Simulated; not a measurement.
A first try at a relaxed scan of one distance of C3H4, SMILES C#CC, using the Python package of the program (0.2.0).

Run as a notebook:

```python
import dft as az
import numpy as np
```

```python
BASIS_SET = 'def2-SVP'
FUNCTIONAL = 'PBE0'
CUTOFF = 500
```

```python
geometry_ang = [
    ('C', (-1.3233, -0.7081, -0.7827)),
    ('C', (-0.4167, -0.2043, -0.2394)),
    ('C', (0.7227, 0.3629, 0.4253)),
    ('H', (-2.1486, -1.0624, -1.2917)),
    ('H', (1.2653, 1.082, -0.2185)),
    ('H', (0.4624, 0.8839, 1.3622)),
    ('H', (1.4994, -0.4222, 0.6991)),
]
geometry = az.Crystal.molecule()
for symbol, xyz in geometry_ang:
    geometry = geometry.atom(symbol, xyz)
```

```python
model = (
    geometry.calculation()
    .basis(gaussian=BASIS_SET)
    .functional(FUNCTIONAL)
    .basis(CUTOFF)
)
symbols = [site.symbol for site in geometry.cartesian_sites]
pairs = [(0, 1), (0, 3), (1, 2), (2, 4), (2, 5), (2, 6)]
print('held (A)   E (eV)        ', '  '.join(f'{symbols[i]}{i}-{symbols[j]}{j}' for i, j in pairs))
for length in [1.01, 1.1, 1.19, 1.32, 1.49]:
    rep = model.relax(constraints=[az.DistanceConstraint((2, 5), at=length)], force_tolerance=0.02, max_steps=60).run().report
    xyz = np.array(rep['positions_ang'])
    print(f'{length:6.2f} {rep["free_energy_ev"]:14.5f}  ', '  '.join(f'{np.linalg.norm(xyz[i] - xyz[j]):.3f}' for i, j in pairs))
```

    held (A)   E (eV)         C0-C1  C0-H3  C1-C2  C2-H4  C2-H5  C2-H6
    Traceback (most recent call last):
      File "<cell 4>", line 11, in <module>
        rep = model.relax(constraints=[az.DistanceConstraint((2, 5), at=length)], force_tolerance=0.02, max_steps=60).run().report
              ~~~~~~~~~~~~~~~~~~~~~~~~~~~~~~~~~~~~~~~~~~~~~~~~~~~~~~~~~~~~~~~~~~~~~~~~~~~~~~~~~~~~~~~~~~~~~~~~~~~~~~~~~~~^^
      ...
    dft.RefusalError: invalid value for `basis.gaussian`: such a run doesn't read basis.ecutwfc; remove what it names

Why does it end like this?

The fault: a plane-wave cutoff beside a Gaussian basis. Mended:

```diff
--- before
+++ after
@@
 FUNCTIONAL = 'PBE0'
-CUTOFF = 500
 
@@
     .functional(FUNCTIONAL)
-    .basis(CUTOFF)
 )
```

The cells in order, each with its output:

(earlier cells as before)

```python
BASIS_SET = 'def2-SVP'
FUNCTIONAL = 'PBE0'
```

```python
geometry_ang = [
    ('C', (-1.3233, -0.7081, -0.7827)),
    ('C', (-0.4167, -0.2043, -0.2394)),
    ('C', (0.7227, 0.3629, 0.4253)),
    ('H', (-2.1486, -1.0624, -1.2917)),
    ('H', (1.2653, 1.082, -0.2185)),
    ('H', (0.4624, 0.8839, 1.3622)),
    ('H', (1.4994, -0.4222, 0.6991)),
]
geometry = az.Crystal.molecule()
for symbol, xyz in geometry_ang:
    geometry = geometry.atom(symbol, xyz)
```

```python
model = (
    geometry.calculation()
    .basis(gaussian=BASIS_SET)
    .functional(FUNCTIONAL)
)
symbols = [site.symbol for site in geometry.cartesian_sites]
pairs = [(0, 1), (0, 3), (1, 2), (2, 4), (2, 5), (2, 6)]
print('held (A)   E (eV)        ', '  '.join(f'{symbols[i]}{i}-{symbols[j]}{j}' for i, j in pairs))
for length in [1.01, 1.1, 1.19, 1.32, 1.49]:
    rep = model.relax(constraints=[az.DistanceConstraint((2, 5), at=length)], force_tolerance=0.02, max_steps=60).run().report
    xyz = np.array(rep['positions_ang'])
    print(f'{length:6.2f} {rep["free_energy_ev"]:14.5f}  ', '  '.join(f'{np.linalg.norm(xyz[i] - xyz[j]):.3f}' for i, j in pairs))
```

    held (A)   E (eV)         C0-C1  C0-H3  C1-C2  C2-H4  C2-H5  C2-H6
    DeckWarning: relax.constraints: the input's atoms, or those drawn, lie off the distances that are held; a relaxation that starts there is brought onto them ahead of its first SCF, by positions alone, an atom by 4.66e-2 Å at the most. With the symmetry detection on, the symmetry is detected on the input's atoms as so brought (as typed, where only the drawn atoms reach the distances), and notices that speak of the structure as typed mean those atoms
      1.01    -3167.75832   1.211  1.074  1.455  1.101  1.010  1.101
      1.10    -3167.92369   1.211  1.074  1.454  1.101  1.100  1.101
      1.19    -3167.81297   1.211  1.074  1.451  1.101  1.190  1.100
      1.32    -3167.39190   1.211  1.074  1.446  1.100  1.320  1.100
      1.49    -3166.65543   1.212  1.074  1.438  1.098  1.490  1.098

Total energies depend on the basis set; only differences at equal settings carry meaning. Warnings are shown shortened and without file and line. The energies are electronic: no zero-point or thermal terms, and the basis set is short of its limit. The whole script took 33 s on 1 thread of Arm Neoverse V2 (shared host), peak memory 0.18 GiB.
